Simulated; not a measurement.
This script makes the interaction energy of a dimer with the counterpoise correction of CH2S, SMILES C=S with the DFT code, driven from Python.

Script `dimer_ch2s.py`:
```python
'''Interaction energy of two CH2S molecules, with the counterpoise correction.'''

import dft as az

BASIS = 'cc-pVDZ'
FUNCTIONAL = 'B3LYP'

FIRST = [
    ('C', (-0.0813, -0.0731, -0.0287)),
    ('S', (1.3489, 0.477, 0.5364)),
    ('H', (-1.034, -0.1756, 0.6036)),
    ('H', (-0.2337, -0.2282, -1.1112)),
]
SECOND = [
    ('C', (-0.6666, -3.1095, 1.3741)),
    ('S', (-1.779, -2.1762, 2.1217)),
    ('H', (0.4676, -3.0168, 1.5259)),
    ('H', (-0.9778, -3.9948, 0.7923)),
]

def energy(atoms, ghosts=()):
    molecule = az.Crystal.molecule()
    for symbol, xyz in atoms:
        molecule = molecule.atom(symbol, xyz)
    calc = (
        molecule.calculation()
        .basis(gaussian=BASIS)
        .functional(FUNCTIONAL)
    )
    deck = calc.input()
    if ghosts:
        deck = deck.set(az.key.basis.gaussian.ghost_atoms, [{'symbol': s, 'position_ang': list(xyz)} for s, xyz in ghosts])
    return az.Session.from_dict(deck).plan().execute().report['free_energy_ev']

# ghost atoms carry the functions of the partner
both = energy(FIRST + SECOND)
alone = energy(FIRST) + energy(SECOND)
ghosted = energy(FIRST, SECOND) + energy(SECOND, FIRST)
print(f'dimer {both:.6f} eV')
print(f'interaction, uncorrected   {(both - alone):8.3f} eV')
print(f'interaction, counterpoise  {(both - ghosted):8.3f} eV')
print(f'basis-set superposition    {(alone - ghosted):8.3f} eV')
```

How large is the interaction at this pose, and how much of it is basis-set superposition?

Uncorrected it is 0.064 eV, with the counterpoise correction 0.092 eV; the difference, 0.028 eV, is the superposition error. In this basis both values are repulsive.

What the script printed:

```console
$ python dimer_ch2s.py
dimer -23808.815008 eV
interaction, uncorrected      0.064 eV
interaction, counterpoise     0.092 eV
basis-set superposition       0.028 eV
```

Reading the output:
- Total energies depend on the basis set; only differences at equal settings carry meaning.
- The dimer is a generated trial pose of unrelaxed monomers, not a minimum, so the figure is no binding energy, and the basis set is small.
- b3lyp holds the VWN-RPA fit, as in Gaussian; the form of ORCA and Turbomole is b3lyp5.
- This level lacks the dispersion part of the attraction (electrostatics and induction are there), which can decide the sign where the interaction is weak.
- It ran for 9 s on 1 thread of Arm Neoverse V1, on a shared host, peak memory 0.21 GiB.
